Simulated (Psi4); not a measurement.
# Si3H8 (trisilane) at M06-L/6-31G(d) (spherical functions), part 2 of 2

Psi4 1.11.

## (3) The triplet: the energy at UM06-L/6-31G(d) (spherical functions)

Contents of job.in:

```
memory 2.2 GB

molecule molecule1 {
  0 3
  Si
  Si 1 2.338317
  Si 2 2.338307 1 110.38789
  H 1 1.487629 2 111.23392 3 179.99075
  H 1 1.487755 4 108.71795 2 121.00163
  H 1 1.487749 4 108.71749 5 117.98517
  H 2 1.490174 3 109.57709 1 120.7585
  H 2 1.490176 7 108.11022 1 119.37557
  H 3 1.487758 2 109.78916 7 -179.46986
  H 3 1.487756 9 108.53752 2 120.00969
  H 3 1.487625 10 108.71757 9 -118.09868
  units angstrom
  symmetry c1
  no_reorient
  no_com
}

set {
  basis 6-31G*
  reference uks
  puream true
  e_convergence 1e-09
  d_convergence 1e-08
  scf_type pk
  dft_radial_points 99
  dft_spherical_points 590
  maxiter 100
}

e, wfn = energy('m06-l', return_wfn=True)
oeprop(wfn, 'QUADRUPOLE', 'MAYER_INDICES', 'MULLIKEN_CHARGES')
```

The run is started by

```console
$ psi4 -n 1 job.in job.out
```

job.out:

```text
Psi4 1.11 release

   => Loading Basis Set <=

    Name: 6-31G*
    Role: ORBITAL
    Keyword: BASIS

         ---------------------------------------------------------
                                   SCF
                              UKS Reference
                        1 Threads,   2098 MiB Core
         ---------------------------------------------------------

  ==> Geometry <==

    Molecular point group: c1
    Full point group: C1

    Geometry (in Angstrom), charge = 0, multiplicity = 3:

       Center              X                  Y                   Z               Mass
    ------------   -----------------  -----------------  -----------------  -----------------
         SI           0.000003195322     0.739184347212    -1.824451212252    27.976926534650
         SI           0.000003195322     0.739184347212     0.513865787748    27.976926534650
         SI           0.000003195322    -1.452640913193     1.328471001392    27.976926534650
[... 7 lines of this table left out ...]
         H           -0.003617585596    -1.474610735999     2.815929356257     1.007825032230

  Running in c1 symmetry.

  Rotational constants: A =      0.30340  B =      0.06740  C =      0.05852 [cm^-1]
  Rotational constants: A =   9095.55623  B =   2020.46110  C =   1754.38220 [MHz]
  Nuclear repulsion =  193.117816004101229

  Charge       = 0
  Multiplicity = 3
  Electrons    = 50
  Nalpha       = 26
  Nbeta        = 24

  ==> Algorithm <==

  SCF Algorithm Type is PK.
  DIIS enabled.
  MOM disabled.
  Fractional occupation disabled.
  Guess Type is SAD.
  Energy threshold   = 1.00e-09
  Density threshold  = 1.00e-08
  Integral threshold = 1.00e-12

  ==> Primary Basis <==

  Basis Set: 6-31G*
    Blend: 6-31G*
    Number of shells: 40
    Number of basis functions: 70
    Number of Cartesian functions: 73
    Spherical Harmonics?: true
    Max angular momentum: 2

  ==> DFT Potential <==

   => LibXC <=

    Version 7.1.2

   => Composite Functional: M06-L <=

    M06-L Meta-GGA XC Functional

    Deriv               =              1
    GGA                 =           TRUE
    Meta                =           TRUE

    Exchange Hybrid     =          FALSE
    MP2 Hybrid          =          FALSE

   => Exchange Functionals <=

    1.0000   XC_MGGA_X_M06_L

   => Correlation Functionals <=

    1.0000   XC_MGGA_C_M06_L

   => LibXC Density Thresholds  <==

    XC_MGGA_C_M06_L:  1.00E-12
    XC_MGGA_X_M06_L:  1.00E-15

   => Molecular Quadrature <=

    Radial Scheme          =       TREUTLER
    Pruning Scheme         =           NONE
    Nuclear Scheme         =       TREUTLER

    Blocking Scheme        =         OCTREE
    BS radius alpha        =              1
    Pruning alpha          =              1
    Radial Points          =             99
    Spherical Points       =            590
    Total Points           =         607948
    Total Blocks           =           4315
    Max Points             =            256
    Max Functions          =             68
    Weights Tolerance      =       1.00E-15

  ==> Integral Setup <==

  Using in-core PK algorithm.
   Calculation information:
      Number of atoms:                  11
      Number of AO shells:              40
      Number of primitives:            113
      Number of atomic orbitals:        73
      Number of basis functions:        70

      Integral cutoff                 1.00e-12
      Number of threads:                 1

  Performing in-core PK
  Using 6177710 doubles for integral storage.
  We computed 293650 shell quartets total.
  Whereas there are 336610 unique shell quartets.

  ==> DiskJK: Disk-Based J/K Matrices <==

    J tasked:                  Yes
    K tasked:                   No
    wK tasked:                  No
    Memory [MiB]:              183
    Schwarz Cutoff:          1E-12

  Cached 50.0% of DFT collocation blocks in 1.195 [GiB].

  Minimum eigenvalue in the overlap matrix is 5.1381288560E-03.
  Reciprocal condition number of the overlap matrix is 1.1563649944E-03.
    Using symmetric orthogonalization.

  ==> Pre-Iterations <==

  SCF Guess: Superposition of Atomic Densities via on-the-fly atomic UHF (no occupation information).

   -------------------------
    Irrep   Nso     Nmo
   -------------------------
     A         70      70
   -------------------------
    Total      70      70
   -------------------------

  ==> Iterations <==

                        Total Energy        Delta E     RMS |[F,P]|

   @UKS iter SAD:  -872.61091664071409   -8.72611e+02   0.00000e+00
   @UKS iter   1:  -872.91987194798503   -3.08955e-01   3.72149e-03 DIIS/ADIIS
   @UKS iter   2:  -872.93493716240573   -1.50652e-02   3.57374e-03 DIIS/ADIIS
   @UKS iter   3:  -872.98150352662515   -4.65664e-02   4.82023e-04 DIIS/ADIIS
   @UKS iter   4:  -872.98235377528681   -8.50249e-04   2.60307e-04 DIIS/ADIIS
   @UKS iter   5:  -872.98266524592509   -3.11471e-04   4.81081e-05 DIIS
   @UKS iter   6:  -872.98267751641970   -1.22705e-05   1.16386e-05 DIIS
   @UKS iter   7:  -872.98267875626334   -1.23984e-06   4.32169e-06 DIIS
   @UKS iter   8:  -872.98267898237793   -2.26115e-07   4.09309e-06 DIIS
   @UKS iter   9:  -872.98267907015475   -8.77768e-08   2.93185e-06 DIIS
   @UKS iter  10:  -872.98267912757910   -5.74244e-08   6.15969e-07 DIIS
   @UKS iter  11:  -872.98267913360405   -6.02495e-09   1.48764e-07 DIIS
   @UKS iter  12:  -872.98267913380289   -1.98838e-10   4.10815e-08 DIIS
   @UKS iter  13:  -872.98267913382756   -2.46700e-11   1.68033e-08 DIIS
   @UKS iter  14:  -872.98267913383393   -6.36646e-12   9.02592e-09 DIIS
  Energy and wave function converged.

  ==> Post-Iterations <==

   Electrons on quadrature grid:
      Nalpha   =   26.0000016266 ; deviation = 1.627e-06
      Nbeta    =   23.9999990308 ; deviation = -9.692e-07
      Ntotal   =   50.0000006574 ; deviation = 6.574e-07

   @Spin Contamination Metric:   5.022839758E-03
   @S^2 Expected:                2.000000000E+00
   @S^2 Observed:                2.005022840E+00
   @S   Expected:                1.000000000E+00
   @S   Observed:                1.000000000E+00

    Orbital Energies [Eh]
    ---------------------

    Alpha Occupied:

       1A    -65.843849     2A    -65.828357     3A    -65.828346
       4A     -5.266626     5A     -5.252686     6A     -5.252677
       7A     -3.581646     8A     -3.573429     9A     -3.572847
[... 5 lines of this table left out ...]
      25A     -0.300913    26A     -0.044784

    Alpha Virtual:

      27A     -0.021988    28A     -0.011661    29A      0.002205
      30A      0.015962    31A      0.064278    32A      0.068535
      33A      0.092455    34A      0.101788    35A      0.112702
[... 11 lines of this table left out ...]
      69A      1.212241    70A      1.223608

    Beta Occupied:

       1A    -65.841261     2A    -65.826327     3A    -65.826316
       4A     -5.264605     5A     -5.251055     6A     -5.251046
       7A     -3.576469     8A     -3.571855     9A     -3.570281
[... 4 lines of this table left out ...]
      22A     -0.322761    23A     -0.322451    24A     -0.288054

    Beta Virtual:

      25A     -0.249064    26A     -0.013592    27A     -0.007246
      28A      0.006279    29A      0.007398    30A      0.025013
      31A      0.061494    32A      0.070300    33A      0.099339
[... 11 lines of this table left out ...]
      67A      1.177881    68A      1.192946    69A      1.207073
      70A      1.212652

    Final Occupation by Irrep:
              A
    DOCC [    24 ]
    SOCC [     2 ]
    NA   [    26 ]
    NB   [    24 ]

  @UKS Final Energy:  -872.98267913383393

   => Energetics <=

    Nuclear Repulsion Energy =            193.1178160041012291
    One-Electron Energy =               -1592.5530429694185841
    Two-Electron Energy =                 592.1643020269051476
    DFT Exchange-Correlation Energy =     -65.7117541954218467
    Empirical Dispersion Energy =           0.0000000000000000
    VV10 Nonlocal Energy =                  0.0000000000000000
    Total Energy =                       -872.9826791338339262

  UHF NO Occupations:
  HONO-2 :   24  A 1.9992986
  HONO-1 :   25  A 1.0000000
  HONO-0 :   26  A 1.0000000
  LUNO+0 :   27  A 0.0007014
  LUNO+1 :   28  A 0.0005142
  LUNO+2 :   29  A 0.0003382
  LUNO+3 :   30  A 0.0002921

Computation Completed

Properties will be evaluated at   0.000000,   0.000000,   0.000000 [a0]

Properties computed using the SCF density matrix

 Multipole Moments:

 ------------------------------------------------------------------------------------
     Multipole            Electronic (a.u.)      Nuclear  (a.u.)        Total (a.u.)
 ------------------------------------------------------------------------------------

 L = 1.  Multiply by 2.5417464519 to convert [e a0] to [Debye]
 Dipole X            :          0.0001396           -0.0002493           -0.0001097
 Dipole Y            :          0.7122548           -0.6689757            0.0432791
 Dipole Z            :          0.4951246           -0.4650621            0.0300625
 Magnitude           :                                                    0.0526958

 ------------------------------------------------------------------------------------

	total time  =         67 seconds =       1.12 minutes

Properties will be evaluated at   0.000000,   0.000000,   0.000000 [a0]
OEProp: No title given, name of density matrix used for the following properties is 'SCF alpha density'

 Multipole Moments:

 ------------------------------------------------------------------------------------
     Multipole            Electronic (a.u.)      Nuclear  (a.u.)        Total (a.u.)
 ------------------------------------------------------------------------------------

 L = 1.  Multiply by 2.5417464519 to convert [e a0] to [Debye]
 Dipole X            :          0.0001396           -0.0002493           -0.0001097
 Dipole Y            :          0.7122548           -0.6689757            0.0432791
 Dipole Z            :          0.4951246           -0.4650621            0.0300625
 Magnitude           :                                                    0.0526958

 L = 2.  Multiply by 1.3450342976 to convert [e a0^2] to [Debye ang]
 Quadrupole XX       :        -65.2819638           31.2295049          -34.0524590
 Quadrupole XY       :          0.0043964           -0.0010874            0.0033090
 Quadrupole XZ       :          0.0000099            0.0011243            0.0011342
[... 5 lines of this table left out ...]
 Traceless ZZ        :       -157.2418689          156.7588052           -0.4830637

 ------------------------------------------------------------------------------------
  Mulliken Charges: (a.u.)
   Center  Symbol    Alpha    Beta     Spin     Total
       1    SI     7.14619  6.61967  0.52651  0.23414
       2    SI     7.35245  6.59870  0.75375  0.04885
       3    SI     7.14617  6.61969  0.52649  0.23414
[... 7 lines of this table left out ...]
      11     H     0.61573  0.47401  0.14172 -0.08974

   Total alpha = 26.00000, Total beta = 24.00000, Total charge = -0.00000

  Mayer Bond Indices:

  Total Bond Index:
  Irrep: 1 Size: 11 x 11

                 1                   2                   3                   4                   5

    1     0.00000000000000     0.69734069114880     0.16316445051733     0.78789470551665     0.92637707481213
    2     0.69734069114880     0.00000000000000     0.69742207649600     0.04491120449540     0.00562012803909
    3     0.16316445051733     0.69742207649600     0.00000000000000     0.02849326059452     0.00382074665237
[... 7 lines of this table left out ...]
   11     0.02849355782483     0.04490949794142     0.78789139824916     0.00555324467818     0.00092262752991

                 6                   7                   8                   9                  10

    1     0.92615781434004     0.00984731248360     0.00977563371937     0.00384779675197     0.00382823780922
    2     0.00559729212237     0.91259191963832     0.91319162930999     0.00561129522019     0.00560665957784
    3     0.00385435744587     0.00986606471959     0.00975731714012     0.92632451243460     0.92620623413657
[... 7 lines of this table left out ...]
   11     0.00093390080626     0.00066124388829     0.00064331533110     0.01092621515320     0.01092973715432

                11

    1     0.02849355782483
    2     0.04490949794142
    3     0.78789139824916
    4     0.00555324467818
    5     0.00092262752991
    6     0.00093390080626
    7     0.00066124388829
    8     0.00064331533110
    9     0.01092621515320
   10     0.01092973715432
   11     0.00000000000000

  Alpha Contribution:
  Irrep: 1 Size: 11 x 11

                 1                   2                   3                   4                   5

    1     0.00000000000000     0.46448709589095     0.10887731745746     0.34232914043235     0.46183722848587
    2     0.46448709589095     0.00000000000000     0.46455421911947     0.02260105228446     0.00429822767250
    3     0.10887731745746     0.46455421911947     0.00000000000000     0.02131786461668    -0.00032574686406
[... 7 lines of this table left out ...]
   11     0.02131752063817     0.02259843889443     0.34232749444452     0.00467120966114     0.00017155154204

                 6                   7                   8                   9                  10

    1     0.46162844001088     0.00649105101886     0.00642988622586    -0.00030238912867    -0.00031951762988
    2     0.00427937475982     0.44457837420121     0.44515147519032     0.00428114829810     0.00429687595896
    3    -0.00029749044902     0.00650767205377     0.00641244592489     0.46180040771200     0.46166004691178
[... 7 lines of this table left out ...]
   11     0.00018199226026     0.00059761535514     0.00058150562006     0.00405176992644     0.00406564107327

                11

    1     0.02131752063817
    2     0.02259843889443
    3     0.34232749444452
    4     0.00467120966114
    5     0.00017155154204
    6     0.00018199226026
    7     0.00059761535514
    8     0.00058150562006
    9     0.00405176992644
   10     0.00406564107327
   11     0.00000000000000

  Beta Contribution:
  Irrep: 1 Size: 11 x 11

                 1                   2                   3                   4                   5

    1     0.00000000000000     0.23285359525785     0.05428713305987     0.44556556508430     0.46453984632625
    2     0.23285359525785     0.00000000000000     0.23286785737653     0.02231015221093     0.00132190036659
    3     0.05428713305987     0.23286785737653     0.00000000000000     0.00717539597783     0.00414649351643
[... 7 lines of this table left out ...]
   11     0.00717603718666     0.02231105904699     0.44556390380464     0.00088203501704     0.00075107598787

                 6                   7                   8                   9                  10

    1     0.46452937432916     0.00335626146474     0.00334574749351     0.00415018588065     0.00414775543910
    2     0.00131791736255     0.46801354543711     0.46804015411967     0.00133014692209     0.00130978361888
    3     0.00415184789488     0.00335839266582     0.00334487121523     0.46452410472260     0.46454618722479
[... 7 lines of this table left out ...]
   11     0.00075190854600     0.00006362853315     0.00006180971104     0.00687444522676     0.00686409608105

                11

    1     0.00717603718666
    2     0.02231105904699
    3     0.44556390380464
    4     0.00088203501704
    5     0.00075107598787
    6     0.00075190854600
    7     0.00006362853315
    8     0.00006180971104
    9     0.00687444522676
   10     0.00686409608105
   11     0.00000000000000

  Atomic Valences:

 #  #
 Irrep: 1
      1:    3.556727274923939
      2:    3.332802393989422
      3:    3.556800418386132
      4:    0.891868778831726
      5:    0.962546230032797
      6:    0.962376916539400
      7:    0.951647597555135
      8:    0.952067761576005
      9:    0.962526698815737
     10:    0.962393915387184
     11:    0.891864738556673

    Psi4 run time: 0:01:07.66
```

Run time: 69 s. Hardware: 1 thread of AMD EPYC 7R43 (Zen 3), shared host; peak memory 1.5 GiB.

## (4) Summary of results

The summary covers parts 1 to 2.

Level: M06-L/6-31G* (spherical functions).

```
                                        quantity          value
                           singlet: total energy  -873.21421 Eh
                          singlet: dipole moment         0.07 D
                            singlet: HOMO energy       -7.10 eV
                            singlet: LUMO energy       -0.28 eV
                          singlet: HOMO–LUMO gap        6.82 eV
               singlet: largest force on an atom     0.104 eV/Å
                           triplet: total energy  -872.98268 Eh
                          triplet: dipole moment         0.13 D
     triplet: HOMO energy (highest over α and β)       -1.22 eV
                                   triplet: ⟨S²⟩          2.005
vertical energy of the triplet above the singlet       6.300 eV
```

In words: At this shape the triplet lies 6.30 eV (145 kcal/mol) above the singlet. Mulliken charges (triplet) run from -0.09 on H4 to +0.23 on Si1.
